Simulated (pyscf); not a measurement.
Optimised with ωB97X-D3(BJ)/def2-SVP in PySCF.

For `[FH]` + `[F][TaH]([F])([F])[F]` -> `[F][Ta]([F])([F])([F])[F]` + `[H][H]`, a four-centre exchange (singlet surface; F–H, H–Ta broken, F–Ta, H–H formed), PBE/def2-TZVP gives ΔE‡ = -5.8 kcal/mol and ΔE = -37.7 kcal/mol (zero: the separated reactants). In which direction and how far do B3LYP-D3(BJ)/def2-TZVP, M06-2X/def2-TZVP, ωB97M-D3(BJ)/def2-TZVP move these?

B3LYP-D3(BJ): ΔE‡ = -2.1 kcal/mol, ΔE = -37.3 kcal/mol; M06-2X: ΔE‡ = -1.1 kcal/mol, ΔE = -35.6 kcal/mol; ωB97M-D3(BJ): ΔE‡ = -1.6 kcal/mol, ΔE = -36.3 kcal/mol. PBE's barrier lies under all of them, by 3.7 to 4.7 kcal/mol. Its reaction energy lies under all of them, by 0.4 to 2.1 kcal/mol. Low barriers are usual for a GGA, whose delocalisation error favours stretched bonds. On the reactant side the descent ends in an adduct with a F–Ta contact, 7.5 kcal/mol under the separated species and 4.3 kcal/mol under the saddle at ωB97X-D3(BJ)/def2-TZVP. At PBE, B3LYP-D3(BJ), M06-2X, ωB97M-D3(BJ) the saddle lies under the separated reactants, which points to a path from their complex (located at ωB97X-D3(BJ) alone). What is counted as formed (F–Ta) is already present as a longer contact in the reactant adduct; forming that adduct is a step of its own. At the saddle there is also a short H–Ta contact that neither side keeps. One saddle was located; it need not be the lowest between these sides. Elements past Kr carry the def2 core potentials, without spin-orbit coupling.
